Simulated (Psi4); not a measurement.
# CH4P2 (SMILES C=PP) at TPSS/aug-cc-pVDZ

Aim: the energy change on altering one bond length of CH4P2 at TPSS/aug-cc-pVDZ, from 2 runs. The job is set up through a Python script.

The calculation is run with Psi4 1.11.

2 further runs of the same task are left out: 2 set aside as unsound or not needed.

### Step 1. The system as given

CH4P2 has 7 atoms, charge 0, and is taken as a singlet. SMILES: `C=PP`. Geometry: relaxed at GFN2-xTB. This is one conformer, not always the lowest.

Bond lengths: C1–P2 1.668 Å, P2–P3 2.209 Å, C1–H4 1.077 Å, C1–H5 1.079 Å, P3–H6 1.393 Å, P3–H7 1.394 Å. Angles: C1–P2–P3 103.3°, P2–C1–H4 118.9°, P2–C1–H5 125.4°, P2–P3–H6 94.8°, P2–P3–H7 95.0°, H4–C1–H5 115.7°, H6–P3–H7 91.7°.

### Step 2. Energy and gradient at TPSS/aug-cc-pVDZ

Input file job.py:

```python
import psi4

psi4.set_memory('1600 MB')
psi4.set_num_threads(1)
psi4.set_output_file('ch4p2.out', False)

m = psi4.geometry("""
0 1
C     -1.001430    -0.028190    -0.756300
P     -0.548030    -1.204790     0.334900
P      1.296360    -0.384260     1.230910
H     -1.891650    -0.178130    -1.344390
H     -0.473090     0.895960    -0.934670
H      0.765060     0.884710     1.452450
H      1.852780     0.014700     0.017100
units angstrom
symmetry c1
""")

psi4.set_options({
    'reference': 'rks',
    'puream': True,
    'e_convergence': 1e-09,
    'd_convergence': 1e-08,
    'scf_type': 'pk',
    'dft_radial_points': 99,
    'dft_spherical_points': 590,
})

energy_value = psi4.gradient("tpss/aug-cc-pVDZ", molecule=m)
print('gradient / Eh bohr^-1')
print(energy_value.np.round(6))
```

Started as:

```bash
$ python job.py
```

ch4p2.out:

```text
[...]
  Running in c1 symmetry.
[...]
  Nuclear repulsion =  135.614507702122523
[...]
  Multiplicity = 1
[...]
  Nalpha       = 20
  Nbeta        = 20
[...]
    Number of basis functions: 113
[...]
   @RKS iter   1:  -722.76421533007317    6.15405e-02   7.91956e-03 ADIIS/DIIS
[...]
   @RKS iter  13:  -723.23682577903071   -1.93268e-12   3.98404e-09 DIIS
[...]
    Orbital Energies [Eh]
    ---------------------
    Doubly Occupied:
       1A    -76.620549     2A    -76.616118     3A    -10.028450
       4A     -6.380602     5A     -6.377084     6A     -4.559727
       7A     -4.559699     8A     -4.556173     9A     -4.555895
      10A     -4.554832    11A     -4.551122    12A     -0.691908
      13A     -0.604607    14A     -0.496479    15A     -0.410661
      16A     -0.367833    17A     -0.354476    18A     -0.251005
      19A     -0.250457    20A     -0.237942
[...]
  @RKS Final Energy:  -723.23682577903071
   => Energetics <=
    Nuclear Repulsion Energy =            135.6145077021225234
    One-Electron Energy =               -1267.2292442939274224
    Two-Electron Energy =                 461.8089362817809729
    DFT Exchange-Correlation Energy =     -53.4310254690065776
    Empirical Dispersion Energy =           0.0000000000000000
    VV10 Nonlocal Energy =                  0.0000000000000000
    Total Energy =                       -723.2368257790307098
[...]
 Multipole Moments:
 ------------------------------------------------------------------------------------
     Multipole            Electronic (a.u.)      Nuclear  (a.u.)        Total (a.u.)
 ------------------------------------------------------------------------------------
 L = 1.  Multiply by 2.5417464519 to convert [e a0] to [Debye]
 Dipole X            :          0.6220155           -0.7308391           -0.1088236
 Dipole Y            :         -3.6357307            4.1519116            0.5161809
 Dipole Z            :          2.7417724           -3.1450645           -0.4032921
 Magnitude           :                                                    0.6640255
[...]
  -Total Gradient:
     Atom            X                  Y                   Z
    ------   -----------------  -----------------  -----------------
       1       -0.000576050474    -0.002329594131     0.001040010063
       2        0.012242213674     0.017565612913    -0.001777380239
       3       -0.015158459061     0.011782589937    -0.018452090504
       4        0.011415011034     0.002108556634     0.007465924887
       5       -0.005391223304    -0.009659539599     0.002002415802
       6        0.006748559906    -0.016157454419    -0.005741330503
       7       -0.009271143048    -0.003310914175     0.015469180351
[...]
```

On the terminal:

```text
gradient / Eh bohr^-1
[[-0.000576 -0.00233   0.00104 ]
 [ 0.012242  0.017566 -0.001777]
 [-0.015158  0.011783 -0.018452]
 [ 0.011415  0.002109  0.007466]
 [-0.005391 -0.00966   0.002002]
 [ 0.006749 -0.016157 -0.005741]
 [-0.009271 -0.003311  0.015469]]
```

Run time: 96 s. Hardware: 1 thread of Intel Xeon 6975P-C (Granite Rapids), shared host; peak memory 0.74 GiB.

### Step 3. The distorted shape

Input file ch4p2.xyz:

```xyz
7
CH4P2
C     -1.080700    -0.166846    -0.729538
P     -0.627300    -1.343446     0.361662
P      1.217090    -0.522916     1.257672
H     -1.970920    -0.316786    -1.317628
H     -0.473090     0.895960    -0.934670
H      0.685790     0.746054     1.479212
H      1.773510    -0.123956     0.043862
```

Input file job.py:

```python
import psi4

psi4.set_memory(1600000000)
psi4.set_num_threads(1)
psi4.set_output_file('ch4p2.out', False)

with open('ch4p2.xyz') as f:
    atoms = ''.join(f.readlines()[2:])
molecule = psi4.geometry('0 1\n' + atoms + 'symmetry c1')

psi4.set_options({
    'basis': 'aug-cc-pVDZ',
    'puream': True,
    'e_convergence': 1e-09,
    'd_convergence': 1e-08,
    'scf_type': 'pk',
    'dft_radial_points': 99,
    'dft_spherical_points': 590,
})

energy_value, wavefunction = psi4.gradient('tpss', return_wfn=True)
psi4.oeprop(wavefunction, 'MULLIKEN_CHARGES', 'DIPOLE', 'WIBERG_LOWDIN_INDICES', title='TPSS')
print('gradient / Eh bohr^-1')
print(energy_value.np.round(6))
print(f'energy = {wavefunction.energy():.10f} Eh')
for k, v in sorted(psi4.core.scalar_variables().items()):
    print(f'{k:45s} {v:18.10f}')
```

Started as:

```bash
$ python job.py
```

ch4p2.out, cut to the lines that bear on the results:

```text
[...]
  Running in c1 symmetry.
[...]
  Nuclear repulsion =  135.012268174426509
[...]
  Multiplicity = 1
[...]
  Nalpha       = 20
  Nbeta        = 20
[...]
    Number of basis functions: 113
[...]
   @RKS iter   1:  -722.78803845375944    1.09650e-02   7.62533e-03 ADIIS/DIIS
[...]
   @RKS iter  13:  -723.22716620560345   -1.81899e-12   3.52376e-09 DIIS
[...]
  @RKS Final Energy:  -723.22716620560345
   => Energetics <=
    Nuclear Repulsion Energy =            135.0122681744265094
    One-Electron Energy =               -1266.0531470732612433
    Two-Electron Energy =                 461.1919065496925896
    DFT Exchange-Correlation Energy =     -53.3781938564613085
    Empirical Dispersion Energy =           0.0000000000000000
    VV10 Nonlocal Energy =                  0.0000000000000000
    Total Energy =                       -723.2271662056034529
[...]
  -Total Gradient:
     Atom            X                  Y                   Z
    ------   -----------------  -----------------  -----------------
       1       -0.035780127172    -0.060828496095     0.010979791412
       2        0.010774601066     0.015445714547    -0.001557132506
       3       -0.015286274135     0.012234155720    -0.018841986775
       4        0.010872616404    -0.000550305495     0.008728985941
       5        0.031420894888     0.052799183350    -0.009208871658
       6        0.006975516334    -0.015951111209    -0.005611447833
       7       -0.008970101906    -0.003150203187     0.015516210759
[...]
 Multipole Moments:
 ------------------------------------------------------------------------------------
     Multipole            Electronic (a.u.)      Nuclear  (a.u.)        Total (a.u.)
 ------------------------------------------------------------------------------------
 L = 1.  Multiply by 2.5417464519 to convert [e a0] to [Debye]
 Dipole X            :          0.5493922           -0.6584824           -0.1090902
 Dipole Y            :         -3.7947012            4.2784750            0.4837738
 Dipole Z            :          2.7865022           -3.1694925           -0.3829903
 Magnitude           :                                                    0.6265935
[...]
  Mulliken Charges: (a.u.)
   Center  Symbol    Alpha    Beta     Spin     Total
       1     C     2.87445  2.87445  0.00000  0.25110
       2     P     7.38646  7.38646  0.00000  0.22707
       3     P     7.96049  7.96049  0.00000 -0.92097
[...]
```

Standard output:

```text
gradient / Eh bohr^-1
[[-0.03578  -0.060828  0.01098 ]
 [ 0.010775  0.015446 -0.001557]
 [-0.015286  0.012234 -0.018842]
 [ 0.010873 -0.00055   0.008729]
 [ 0.031421  0.052799 -0.009209]
 [ 0.006976 -0.015951 -0.005611]
 [-0.00897  -0.00315   0.015516]]
energy = -723.2271662056 Eh
CURRENT ENERGY                                   -723.2271662056
CURRENT REFERENCE ENERGY                         -723.2271662056
DD SOLVATION ENERGY                                 0.0000000000
DFT FUNCTIONAL TOTAL ENERGY                      -723.2271662056
DFT TOTAL ENERGY                                 -723.2271662056
DFT VV10 ENERGY                                     0.0000000000
DFT XC ENERGY                                     -53.3781938565
GRID ELECTRONS ALPHA                               19.9999980142
GRID ELECTRONS BETA                                19.9999980142
GRID ELECTRONS TOTAL                               39.9999960285
NUCLEAR REPULSION ENERGY                          135.0122681744
ONE-ELECTRON ENERGY                             -1266.0531470733
PCM POLARIZATION ENERGY                             0.0000000000
PE ENERGY                                           0.0000000000
SCF ITERATION ENERGY                             -723.2271662056
SCF ITERATIONS                                     13.0000000000
SCF TOTAL ENERGY                                 -723.2271662056
TWO-ELECTRON ENERGY                               461.1919065497
XC GRID RADIAL POINTS                              99.0000000000
XC GRID SPHERICAL POINTS                          590.0000000000
XC GRID TOTAL POINTS                           393229.0000000000
```

Run time: 92 s. Hardware: 1 thread of Intel Xeon 6975P-C (Granite Rapids), shared host; peak memory 0.74 GiB.

### Step 4. Outcome

Level: TPSS/aug-cc-pVDZ.

```
                                                         quantity          value
                                        first shape: total energy  -723.23683 Eh
                                       first shape: dipole moment         1.69 D
                                         first shape: HOMO energy       -6.47 eV
                                         first shape: LUMO energy       -2.95 eV
                                       first shape: HOMO–LUMO gap        3.52 eV
                            first shape: largest force on an atom     1.369 eV/Å
                                    distorted shape: total energy  -723.22717 Eh
                                   distorted shape: dipole moment         1.59 D
                                     distorted shape: HOMO energy       -6.46 eV
                                     distorted shape: LUMO energy       -2.96 eV
                                   distorted shape: HOMO–LUMO gap        3.50 eV
                        distorted shape: largest force on an atom     3.673 eV/Å
energy change with the C1–H5 bond stretched from 1.079 to 1.241 Å       0.263 eV
```

What this shows: With the C1–H5 bond stretched from 1.079 to 1.241 Å the energy rises by 0.26 eV (6.1 kcal/mol). The first shape isn't relaxed at this level, so the change isn't measured from a minimum. The largest force (first shape) is 1.37 eV/Å: the shape isn't a stationary point for this species at this level. Mulliken charges (distorted shape) run from -0.92 on P3 to +0.44 on H6; in a basis this large or diffuse they mean little.
